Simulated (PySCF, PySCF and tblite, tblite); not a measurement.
# C₅H₈O: conformers and averaged spectra

Aim: find the conformers of C₅H₈O (`C=CC(=O)CC`), weigh them, and average their properties.

Computed with tblite 0.8.0 (tight binding) and PySCF 2.14.0 (DFT, with response routines of our own); each step states its level. Atoms count from 0 throughout.

### 1 The molecule as given

14 atoms, charge 0, multiplicity 1; geometry from: MMFF94s geometry.

Bonds of the start (Å): C0–C1 1.35, C0–H6 1.09, C0–H7 1.08, C1–C2 1.48, C1–H8 1.09, C2–C4 1.53, C2–O3 1.24, C4–C5 1.52, C4–H10 1.10, C4–H9 1.09, C5–H11 1.09, C5–H12 1.11, C5–H13 1.09.

### 2 GFN2-xTB relaxation, conformer 1

Job settings and geometry (Å):

```
{"job": {"xc": "GFN2-xTB", "basis": "xTB", "kind": "relax"}, "charge": 0, "multiplicity": 1}
C      2.758700     0.080800    -0.070900
C      1.544900    -0.502800    -0.109900
C      0.302600     0.295700    -0.065200
O      0.326500     1.533200    -0.022800
C     -1.000700    -0.495600    -0.100500
C     -2.233600     0.397100    -0.075200
H      2.850300     1.168400    -0.025600
H      3.668300    -0.498100    -0.088700
H      1.456600    -1.588200    -0.147000
H     -1.022100    -1.171200     0.758100
H     -1.015000    -1.093100    -1.027700
H     -3.143400    -0.210900    -0.100600
H     -2.254400     1.004100     0.850000
H     -2.239300     1.080200    -0.930900
```

Command:

```bash
> OMP_NUM_THREADS=1 python ens_run.py task.json out
```

This one command runs the whole study; its stages follow in the order run.

Output:

```text
step      E/eV     max force
  0    -511.56824    2.016
  1    -511.59182    2.200
  2    -511.62340    0.244
  3    -511.62701    0.245
  4    -511.63020    0.103
  5    -511.63124    0.096
  6    -511.63431    0.126
  7    -511.63595    0.108
  8    -511.63741    0.076
  9    -511.63795    0.062
 10    -511.63840    0.054
 11    -511.63883    0.050
 12    -511.63913    0.038
 13    -511.63913    0.038
 14    -511.63921    0.019
 15    -511.63926    0.018
 16    -511.63928    0.020
 17    -511.63930    0.014
 18    -511.63932    0.012
 19    -511.63933    0.010
 20    -511.63934    0.010
 21    -511.63935    0.009
 22    -511.63936    0.009
 23    -511.63938    0.009
 24    -511.63939    0.010
 25    -511.63941    0.009
 26    -511.63942    0.010
 27    -511.63944    0.011
 28    -511.63945    0.009
 29    -511.63946    0.005
 30    -511.63946    0.005
 31    -511.63946    0.005
 32    -511.63947    0.007
 33    -511.63947    0.007
 34    -511.63948    0.005
 35    -511.63948    0.005
 36    -511.63948    0.003
```

Gain 0.071 eV; displacement 0.03 Å root mean square.

GFN2-xTB relaxation, conformer 2:

Job settings and geometry (Å):

```
{"job": {"xc": "GFN2-xTB", "basis": "xTB", "kind": "relax"}, "charge": 0, "multiplicity": 1}
C      2.381900     0.008000    -0.308700
C      1.507900     0.960500     0.078600
C      0.041800     0.790500     0.167400
O     -0.633100     1.762800     0.539900
C     -0.590000    -0.535400    -0.223700
C     -2.107600    -0.525500    -0.097300
H      2.066500    -0.978600    -0.620900
H      3.444900     0.227300    -0.325800
H      1.875000     1.933600     0.390500
H     -0.182700    -1.320100     0.416900
H     -0.330100    -0.749500    -1.274500
H     -2.406900    -0.324700     0.940200
H     -2.555600     0.246100    -0.722100
H     -2.512700    -1.495400    -0.389600
```

Output:

```text
step      E/eV     max force
  0    -511.52931    2.012
  1    -511.55113    2.243
  2    -511.58767    0.271
  3    -511.59119    0.220
  4    -511.59500    0.112
  5    -511.59607    0.101
  6    -511.59848    0.096
  7    -511.59937    0.076
  8    -511.60029    0.080
  9    -511.60070    0.058
 10    -511.60111    0.044
 11    -511.60142    0.043
 12    -511.60165    0.044
 13    -511.60179    0.045
 14    -511.60194    0.042
 15    -511.60211    0.038
 16    -511.60211    0.038
 17    -511.60219    0.028
 18    -511.60227    0.025
 19    -511.60230    0.031
 20    -511.60236    0.033
 21    -511.60246    0.028
 22    -511.60250    0.031
 23    -511.60255    0.021
 24    -511.60258    0.015
 25    -511.60261    0.016
 26    -511.60264    0.017
 27    -511.60266    0.014
 28    -511.60268    0.012
 29    -511.60270    0.011
 30    -511.60272    0.012
 31    -511.60274    0.013
 32    -511.60275    0.008
 33    -511.60276    0.006
 34    -511.60276    0.007
 35    -511.60277    0.007
 36    -511.60277    0.005
 37    -511.60278    0.005
 38    -511.60278    0.004
```

Gain 0.073 eV; displacement 0.03 Å root mean square.

**GFN2-xTB relaxation, conformer 3**

Job settings and geometry (Å):

```
{"job": {"xc": "GFN2-xTB", "basis": "xTB", "kind": "relax"}, "charge": 0, "multiplicity": 1}
C      1.953700     0.577500     0.009800
C      1.516100    -0.647100     0.305500
C      0.182500    -1.010600     0.845000
O     -0.089400    -2.191000     1.001800
C     -0.848200     0.068800     1.148200
C     -1.673400     0.399700    -0.092900
H      1.331800     1.470200     0.113500
H      2.957700     0.731800    -0.367100
H      2.183900    -1.508900     0.179600
H     -0.362600     0.960900     1.549100
H     -1.504200    -0.303300     1.936600
H     -1.044400     0.795500    -0.891900
H     -2.177500    -0.490900    -0.465600
H     -2.426800     1.146800     0.146600
```

Output:

```text
step      E/eV     max force
  0    -511.54758    0.715
  1    -511.55831    0.786
  2    -511.56615    0.223
  3    -511.56930    0.126
  4    -511.57105    0.147
  5    -511.57235    0.116
  6    -511.57331    0.095
  7    -511.57394    0.060
  8    -511.57440    0.064
  9    -511.57475    0.054
 10    -511.57505    0.048
 11    -511.57539    0.053
 12    -511.57584    0.080
 13    -511.57639    0.089
 14    -511.57693    0.071
 15    -511.57738    0.054
 16    -511.57773    0.045
 17    -511.57800    0.045
 18    -511.57820    0.041
 19    -511.57836    0.034
 20    -511.57836    0.034
 21    -511.57843    0.027
 22    -511.57856    0.041
 23    -511.57860    0.031
 24    -511.57867    0.037
 25    -511.57884    0.033
 26    -511.57889    0.032
 27    -511.57899    0.026
 28    -511.57908    0.028
 29    -511.57916    0.027
 30    -511.57925    0.028
 31    -511.57935    0.025
 32    -511.57949    0.038
 33    -511.57970    0.047
 34    -511.58000    0.049
 35    -511.58034    0.053
 36    -511.58069    0.057
 37    -511.58108    0.063
 38    -511.58155    0.062
 39    -511.58210    0.057
 40    -511.58255    0.043
 41    -511.58278    0.036
 42    -511.58292    0.029
 43    -511.58308    0.030
 44    -511.58328    0.036
 45    -511.58348    0.039
 46    -511.58366    0.034
 47    -511.58384    0.035
 48    -511.58402    0.032
 49    -511.58416    0.026
 50    -511.58425    0.023
 51    -511.58434    0.026
 52    -511.58445    0.031
 53    -511.58461    0.035
 54    -511.58474    0.030
 55    -511.58484    0.037
 56    -511.58491    0.023
 57    -511.58499    0.020
 58    -511.58503    0.026
 59    -511.58509    0.029
 60    -511.58513    0.023
 61    -511.58518    0.020
 62    -511.58524    0.018
 63    -511.58531    0.023
 64    -511.58538    0.025
 65    -511.58549    0.037
 66    -511.58566    0.044
 67    -511.58587    0.041
 68    -511.58607    0.045
 69    -511.58624    0.036
 70    -511.58637    0.032
 71    -511.58649    0.025
 72    -511.58660    0.020
 73    -511.58665    0.082
 74    -511.58672    0.019
 75    -511.58676    0.012
 76    -511.58679    0.013
 77    -511.58681    0.014
 78    -511.58684    0.014
 79    -511.58688    0.017
 80    -511.58693    0.017
 81    -511.58697    0.018
 82    -511.58701    0.016
 83    -511.58704    0.016
 84    -511.58709    0.017
 85    -511.58713    0.022
 86    -511.58716    0.015
 87    -511.58718    0.007
 88    -511.58718    0.009
 89    -511.58719    0.010
 90    -511.58719    0.012
 91    -511.58721    0.011
 92    -511.58722    0.009
 93    -511.58722    0.005
 94    -511.58723    0.003
```

The energy fell by 0.040 eV, and the atoms moved 0.19 Å (root mean square).

### 3 Shieldings, conformer 1: wB97X-D/pcSseg-1 in chloroform

Job settings and geometry (Å):

```
{"job": {"xc": "wB97X-D", "basis": "pcSseg-1", "solvent": "chloroform", "kind": "nmr", "pop": true}, "charge": 0, "multiplicity": 1}
C      2.733005     0.066544    -0.071709
C      1.530670    -0.493137    -0.099948
C      0.295612     0.327114    -0.069351
O      0.313488     1.534684    -0.019392
C     -0.983747    -0.482977    -0.106056
C     -2.227321     0.393315    -0.071378
H      2.824585     1.139977    -0.025591
H      3.643861    -0.507238    -0.093032
H      1.402602    -1.565470    -0.145825
H     -0.970895    -1.168348     0.746174
H     -0.967637    -1.093524    -1.013329
H     -3.127756    -0.215145    -0.101400
H     -2.236642     0.992858     0.835280
H     -2.230504     1.070873    -0.921387
```

Output:

```text
coarse grid: 11480 points
cycle   1  E = -270.2510433118  dE =  9.090e-01  |g| = 8.092e-01  |ddm| = 3.229e+00
cycle   2  E = -270.1289131804  dE =  1.221e-01  |g| = 1.202e+00  |ddm| = 1.678e+00
cycle   3  E = -270.3814875915  dE = -2.526e-01  |g| = 5.726e-02  |ddm| = 1.061e+00
cycle   4  E = -270.3822833371  dE = -7.957e-04  |g| = 3.078e-02  |ddm| = 6.471e-02
cycle   5  E = -270.3825207509  dE = -2.374e-04  |g| = 6.781e-03  |ddm| = 3.227e-02
cycle   6  E = -270.3825348254  dE = -1.407e-05  |g| = 2.607e-03  |ddm| = 1.156e-02
cycle   7  E = -270.3825374027  dE = -2.577e-06  |g| = 1.040e-03  |ddm| = 4.749e-03
final grid: 110224 points
cycle   8  E = -270.4326291727  dE = -1.344e-04  |g| = 3.346e-03  |ddm| = 3.946e-02
cycle   9  E = -270.4326319809  dE = -2.808e-06  |g| = 2.127e-03  |ddm| = 7.326e-03
cycle  10  E = -270.4326330130  dE = -1.032e-06  |g| = 4.638e-04  |ddm| = 2.000e-03
cycle  11  E = -270.4326330878  dE = -7.478e-08  |g| = 2.490e-04  |ddm| = 1.091e-03
cycle  12  E = -270.4326331031  dE = -1.527e-08  |g| = 6.478e-05  |ddm| = 2.154e-04
cycle  13  E = -270.4326331047  dE = -1.575e-09  |g| = 3.558e-05  |ddm| = 1.707e-04
cycle  14  E = -270.4326331051  dE = -4.508e-10  |g| = 1.124e-05  |ddm| = 4.805e-05
converged SCF energy = -270.4326331051

GIAO shielding tensors (ppm)
atom      isotropic    diamagn.    paramagn.     s11        s22        s33       span
  0 C       47.506     253.348    -205.842    -73.647     37.078    179.087    252.734
  1 C       45.351     259.272    -213.921    -71.763     64.754    143.061    214.825
  2 C      -21.301     250.976    -272.277   -108.870    -57.775    102.741    211.611
  3 O     -239.683     404.491    -644.174   -782.707   -350.697    414.354   1197.061
  4 C      145.408     253.718    -108.310    125.400    135.572    175.254     49.854
  5 C      177.513     245.275     -67.762    173.938    175.560    183.039      9.101
  6 H       24.798      31.075      -6.277     21.933     23.895     28.565      6.633
  7 H       25.540      28.137      -2.597     23.211     25.165     28.243      5.032
  8 H       25.015      32.624      -7.609     21.159     24.006     29.879      8.720
  9 H       29.178      32.084      -2.906     25.032     29.188     33.314      8.282
 10 H       29.180      31.875      -2.695     25.033     29.188     33.319      8.286
 11 H       30.838      27.880       2.958     26.201     28.630     37.683     11.482
 12 H       30.625      29.846       0.779     26.760     28.387     36.728      9.968
 13 H       30.616      29.707       0.910     26.744     28.395     36.710      9.966
```

Wall time 16 s (1 thread of Arm Neoverse V1, shared host); peak memory 0.82 GiB.

In short: HOMO -9.37 eV, LUMO 0.25 eV; dipole 3.37 D.

### 4 Single-point energy, conformer 1: B3LYP/def2-TZVP in chloroform

Changed since step 3:

```diff
@@ -1,2 +1,2 @@
-{"job": {"xc": "wB97X-D", "basis": "pcSseg-1", "solvent": "chloroform", "kind": "nmr", "pop": true}, "charge": 0, "multiplicity": 1}
+{"job": {"xc": "B3LYP", "basis": "def2-TZVP", "solvent": "chloroform", "kind": "sp"}, "charge": 0, "multiplicity": 1}
 C      2.733005     0.066544    -0.071709
```

Output:

```text
coarse grid: 11480 points
cycle   1  E = -270.5229712317  dE =  6.807e-01  |g| = 8.703e-01  |ddm| = 2.764e+00
cycle   2  E = -270.0927676946  dE =  4.302e-01  |g| = 1.721e+00  |ddm| = 3.762e+00
cycle   3  E = -270.6607013612  dE = -5.679e-01  |g| = 2.228e-01  |ddm| = 3.226e+00
cycle   4  E = -270.6716188631  dE = -1.092e-02  |g| = 6.020e-02  |ddm| = 1.752e-01
cycle   5  E = -270.6724333344  dE = -8.145e-04  |g| = 1.110e-02  |ddm| = 4.196e-02
cycle   6  E = -270.6724592760  dE = -2.594e-05  |g| = 3.553e-03  |ddm| = 9.820e-03
cycle   7  E = -270.6724621106  dE = -2.835e-06  |g| = 6.549e-04  |ddm| = 4.386e-03
final grid: 110224 points
cycle   8  E = -270.6657879692  dE = -5.867e-05  |g| = 6.805e-03  |ddm| = 6.695e-02
cycle   9  E = -270.6657747557  dE =  1.321e-05  |g| = 1.058e-02  |ddm| = 1.072e-02
cycle  10  E = -270.6657974632  dE = -2.271e-05  |g| = 2.346e-03  |ddm| = 8.355e-03
cycle  11  E = -270.6657984406  dE = -9.774e-07  |g| = 2.349e-04  |ddm| = 2.228e-03
cycle  12  E = -270.6657984480  dE = -7.405e-09  |g| = 1.495e-04  |ddm| = 2.198e-04
cycle  13  E = -270.6657984534  dE = -5.347e-09  |g| = 3.456e-05  |ddm| = 1.295e-04
cycle  14  E = -270.6657984537  dE = -2.709e-10  |g| = 1.089e-05  |ddm| = 2.479e-05
converged SCF energy = -270.6657984537
```

It took 12 s on 1 thread of Arm Neoverse V1, shared host; peak memory 0.8 GiB.

This run: HOMO -7.13 eV, LUMO -1.81 eV; dipole 3.41 D.

### 5 Shieldings, conformer 2: wB97X-D/pcSseg-1 in chloroform

Job settings and geometry (Å):

```
{"job": {"xc": "wB97X-D", "basis": "pcSseg-1", "solvent": "chloroform", "kind": "nmr", "pop": false}, "charge": 0, "multiplicity": 1}
C      2.347759     0.007219    -0.307323
C      1.494811     0.943312     0.085479
C      0.021365     0.810039     0.168181
O     -0.657026     1.741023     0.539069
C     -0.576883    -0.524073    -0.227961
C     -2.093733    -0.524695    -0.093414
H      2.035203    -0.976564    -0.614894
H      3.408647     0.193989    -0.336748
H      1.853587     1.919843     0.385620
H     -0.138902    -1.297663     0.407218
H     -0.287300    -0.735794    -1.260025
H     -2.379009    -0.317657     0.934902
H     -2.525938     0.248872    -0.723088
H     -2.503259    -1.488324    -0.386092
```

Output:

```text
coarse grid: 11480 points
cycle   1  E = -270.2517043149  dE =  9.087e-01  |g| = 8.050e-01  |ddm| = 3.263e+00
cycle   2  E = -270.1322463250  dE =  1.195e-01  |g| = 1.192e+00  |ddm| = 1.584e+00
cycle   3  E = -270.3809690162  dE = -2.487e-01  |g| = 5.744e-02  |ddm| = 1.000e+00
cycle   4  E = -270.3817781022  dE = -8.091e-04  |g| = 3.067e-02  |ddm| = 6.448e-02
cycle   5  E = -270.3820148372  dE = -2.367e-04  |g| = 6.138e-03  |ddm| = 3.331e-02
cycle   6  E = -270.3820282346  dE = -1.340e-05  |g| = 2.043e-03  |ddm| = 1.151e-02
cycle   7  E = -270.3820300763  dE = -1.842e-06  |g| = 9.162e-04  |ddm| = 4.735e-03
final grid: 110224 points
cycle   8  E = -270.4316783841  dE = -1.437e-04  |g| = 3.531e-03  |ddm| = 3.946e-02
cycle   9  E = -270.4316814060  dE = -3.022e-06  |g| = 2.224e-03  |ddm| = 7.615e-03
cycle  10  E = -270.4316825284  dE = -1.122e-06  |g| = 4.802e-04  |ddm| = 2.030e-03
cycle  11  E = -270.4316826058  dE = -7.735e-08  |g| = 2.308e-04  |ddm| = 1.051e-03
cycle  12  E = -270.4316826193  dE = -1.353e-08  |g| = 5.841e-05  |ddm| = 2.333e-04
cycle  13  E = -270.4316826207  dE = -1.334e-09  |g| = 3.385e-05  |ddm| = 1.509e-04
cycle  14  E = -270.4316826210  dE = -3.543e-10  |g| = 1.214e-05  |ddm| = 3.847e-05
converged SCF energy = -270.4316826210

GIAO shielding tensors (ppm)
atom      isotropic    diamagn.    paramagn.     s11        s22        s33       span
  0 C       46.515     257.117    -210.602    -81.423     48.533    172.436    253.858
  1 C       40.473     256.069    -215.596    -64.693     52.724    133.388    198.081
  2 C      -23.457     251.724    -275.181   -109.228    -62.848    101.706    210.933
  3 O     -292.606     403.862    -696.468   -880.997   -365.598    368.777   1249.774
  4 C      153.367     253.779    -100.412    132.426    152.019    175.657     43.231
  5 C      177.812     244.841     -67.029    175.043    175.765    182.630      7.587
  6 H       25.090      32.808      -7.718     22.143     24.437     28.691      6.547
  7 H       25.134      27.911      -2.777     22.852     24.870     27.681      4.829
  8 H       25.385      30.616      -5.230     23.656     23.882     28.618      4.962
  9 H       29.020      33.062      -4.042     24.225     29.450     33.384      9.159
 10 H       29.017      32.782      -3.765     24.221     29.444     33.387      9.166
 11 H       30.645      29.741       0.904     26.736     28.237     36.962     10.226
 12 H       30.632      29.590       1.042     26.712     28.252     36.932     10.220
 13 H       30.806      28.368       2.438     26.093     28.698     37.626     11.533
```

It took 14 s on 1 thread of Arm Neoverse V1, shared host; peak memory 0.77 GiB.

In short: HOMO -9.39 eV, LUMO 0.20 eV; dipole 4.05 D.

### 6 Single-point energy, conformer 2: B3LYP/def2-TZVP in chloroform

Changed since step 5:

```diff
@@ -1,2 +1,2 @@
-{"job": {"xc": "wB97X-D", "basis": "pcSseg-1", "solvent": "chloroform", "kind": "nmr", "pop": false}, "charge": 0, "multiplicity": 1}
+{"job": {"xc": "B3LYP", "basis": "def2-TZVP", "solvent": "chloroform", "kind": "sp"}, "charge": 0, "multiplicity": 1}
 C      2.347759     0.007219    -0.307323
```

Output:

```text
coarse grid: 11480 points
cycle   1  E = -270.5243289098  dE =  6.772e-01  |g| = 8.639e-01  |ddm| = 2.767e+00
cycle   2  E = -270.1116879366  dE =  4.126e-01  |g| = 1.691e+00  |ddm| = 5.522e+00
cycle   3  E = -270.6599273108  dE = -5.482e-01  |g| = 2.238e-01  |ddm| = 4.859e+00
cycle   4  E = -270.6709981923  dE = -1.107e-02  |g| = 6.053e-02  |ddm| = 1.796e-01
cycle   5  E = -270.6718057871  dE = -8.076e-04  |g| = 1.372e-02  |ddm| = 5.165e-02
cycle   6  E = -270.6718437137  dE = -3.793e-05  |g| = 5.713e-03  |ddm| = 1.572e-02
cycle   7  E = -270.6718512008  dE = -7.487e-06  |g| = 1.613e-03  |ddm| = 7.080e-03
final grid: 110224 points
cycle   8  E = -270.6656885722  dE = -6.553e-05  |g| = 7.869e-03  |ddm| = 7.763e-02
cycle   9  E = -270.6656694715  dE =  1.910e-05  |g| = 1.251e-02  |ddm| = 1.263e-02
cycle  10  E = -270.6657013027  dE = -3.183e-05  |g| = 2.665e-03  |ddm| = 1.062e-02
cycle  11  E = -270.6657025802  dE = -1.278e-06  |g| = 2.592e-04  |ddm| = 3.015e-03
cycle  12  E = -270.6657025917  dE = -1.153e-08  |g| = 1.250e-04  |ddm| = 2.898e-04
cycle  13  E = -270.6657025952  dE = -3.502e-09  |g| = 4.375e-05  |ddm| = 9.403e-05
cycle  14  E = -270.6657025957  dE = -4.501e-10  |g| = 1.200e-05  |ddm| = 5.059e-05
converged SCF energy = -270.6657025957
```

It took 12 s on 1 thread of Arm Neoverse V1, shared host; peak memory 0.81 GiB.

In short: HOMO -7.16 eV, LUMO -1.82 eV; dipole 4.04 D.

(Part 1 of 3 ends here.)
